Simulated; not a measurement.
This session for a rigid scan of one bond length of C3H5N, SMILES C#CCN with the Python package of the program (0.2.0) holds a mistake.

The cells in order, each with its output:

**Cell 1**
```python
import dft as az
import numpy as np
```

**Cell 2**
```python
BASIS = "def2-SVP"
LEVEL = "mp2"
NET_CHARGE = -1
```

**Cell 3**
```python
geometry_ang = [
    ("C", [-1.082, 0.7445, -1.4561]),
    ("C", [-0.2648, 0.4513, -0.7107]),
    ("C", [0.7657, 0.0455, 0.2024]),
    ("N", [0.332, -0.8437, 1.2228]),
    ("H", [-1.8991, 1.0803, -2.1587]),
    ("H", [1.6033, -0.4472, -0.3266]),
    ("H", [1.2628, 0.9213, 0.7113]),
    ("H", [-0.1283, -1.6355, 0.7494]),
    ("H", [-0.5012, -0.3628, 1.7492]),
]
geometry = az.Crystal.molecule()
for symbol, xyz in geometry_ang:
    geometry = geometry.atom(symbol, xyz)

symbols = [site.symbol for site in geometry.cartesian_sites]
start = np.array([site.position_ang for site in geometry.cartesian_sites])
axis = (start[5] - start[2]) / np.linalg.norm(start[5] - start[2])
moving = [5]
lengths, energies = [0.94, 1.02, 1.11, 1.22, 1.38, 1.66, 1.99, 2.43], []
for length in lengths:
    xyz = start.copy()
    xyz[moving] += (length - np.linalg.norm(start[5] - start[2])) * axis
    point = az.Crystal.molecule()
    for symbol, place in zip(symbols, xyz):
        point = point.atom(symbol, place.tolist())
    calc = point.calculation().basis(gaussian=BASIS).correlation(LEVEL).charge(NET_CHARGE)
    rep = calc.run(threads=1, pin="off").report
    energies.append(rep["free_energy_ev"])
    print(f"r = {length:6.3f} A  E = {energies[-1]:.5f} eV  <S^2> = {abs(rep['mean_field']['state']['spin_squared']):.3f}")
```
Output:
```text
r =  0.940 A  E = -4656.95551 eV  <S^2> = 0.750
r =  1.020 A  E = -4657.45102 eV  <S^2> = 0.750
r =  1.110 A  E = -4657.61603 eV  <S^2> = 0.750
r =  1.220 A  E = -4657.52718 eV  <S^2> = 0.750
r =  1.380 A  E = -4657.24957 eV  <S^2> = 0.750
r =  1.660 A  E = -4657.31830 eV  <S^2> = 0.750
r =  1.990 A  E = -4657.32940 eV  <S^2> = 0.750
r =  2.430 A  E = -4657.14122 eV  <S^2> = 0.750
```

**Cell 4**
```python
print("energy above the lowest point (eV):", [round(e - min(energies), 3) for e in energies])
```
Output:
```text
energy above the lowest point (eV): [0.661, 0.165, 0.0, 0.089, 0.366, 0.298, 0.287, 0.475]
```

No error stopped it. What is wrong with the input all the same?

The fault: the net charge is wrong for this system. Mended:

```diff
--- before
+++ after
@@
 LEVEL = "mp2"
-NET_CHARGE = -1
 
@@
         point = point.atom(symbol, place.tolist())
-    calc = point.calculation().basis(gaussian=BASIS).correlation(LEVEL).charge(NET_CHARGE)
+    calc = point.calculation().basis(gaussian=BASIS).correlation(LEVEL)
     rep = calc.run(threads=1, pin="off").report
```

Run as a notebook:

(earlier cells as before)

```python
BASIS = "def2-SVP"
LEVEL = "mp2"
```

```python
geometry_ang = [
    ("C", [-1.082, 0.7445, -1.4561]),
    ("C", [-0.2648, 0.4513, -0.7107]),
    ("C", [0.7657, 0.0455, 0.2024]),
    ("N", [0.332, -0.8437, 1.2228]),
    ("H", [-1.8991, 1.0803, -2.1587]),
    ("H", [1.6033, -0.4472, -0.3266]),
    ("H", [1.2628, 0.9213, 0.7113]),
    ("H", [-0.1283, -1.6355, 0.7494]),
    ("H", [-0.5012, -0.3628, 1.7492]),
]
geometry = az.Crystal.molecule()
for symbol, xyz in geometry_ang:
    geometry = geometry.atom(symbol, xyz)

symbols = [site.symbol for site in geometry.cartesian_sites]
start = np.array([site.position_ang for site in geometry.cartesian_sites])
axis = (start[5] - start[2]) / np.linalg.norm(start[5] - start[2])
moving = [5]
lengths, energies = [0.94, 1.02, 1.11, 1.22, 1.38, 1.66, 1.99, 2.43], []
for length in lengths:
    xyz = start.copy()
    xyz[moving] += (length - np.linalg.norm(start[5] - start[2])) * axis
    point = az.Crystal.molecule()
    for symbol, place in zip(symbols, xyz):
        point = point.atom(symbol, place.tolist())
    calc = point.calculation().basis(gaussian=BASIS).correlation(LEVEL)
    rep = calc.run(threads=1, pin="off").report
    energies.append(rep["free_energy_ev"])
    print(f"r = {length:6.3f} A  E = {energies[-1]:.5f} eV  <S^2> = {abs(rep['mean_field']['state']['spin_squared']):.3f}")
```

    r =  0.940 A  E = -4660.66255 eV  <S^2> = 0.000
    r =  1.020 A  E = -4661.14541 eV  <S^2> = 0.000
    r =  1.110 A  E = -4661.28078 eV  <S^2> = 0.000
    r =  1.220 A  E = -4661.09883 eV  <S^2> = 0.000
    r =  1.380 A  E = -4660.50119 eV  <S^2> = 0.000
    r =  1.660 A  E = -4659.21059 eV  <S^2> = 0.000
    r =  1.990 A  E = -4657.85639 eV  <S^2> = 0.000
    r =  2.430 A  E = -4656.57460 eV  <S^2> = 0.000

```python
print("energy above the lowest point (eV):", [round(e - min(energies), 3) for e in energies])
```

    energy above the lowest point (eV): [0.618, 0.135, 0.0, 0.182, 0.78, 2.07, 3.424, 4.706]

What to keep in mind:
- Total energies depend on the basis set; only differences at equal settings carry meaning.
- The rest of the molecule is held rigid at a force-field or estimated start geometry, and the basis set is modest; single-reference methods fail as a bond breaks.
- The orbitals are restricted, so S² is zero by construction.
- Toward dissociation an unrestricted state can lie under the restricted one, by tenths of an eV for polar bonds under a functional and by 1 to 2 eV or more for others.
- S² is that of the Hartree-Fock reference.
- Run time: 5.6 s on 1 thread of INTEL(R) XEON(R) PLATINUM 8581C CPU @ 2.10GHz (Emerald Rapids), with other jobs on the host, peak memory 0.22 GiB.
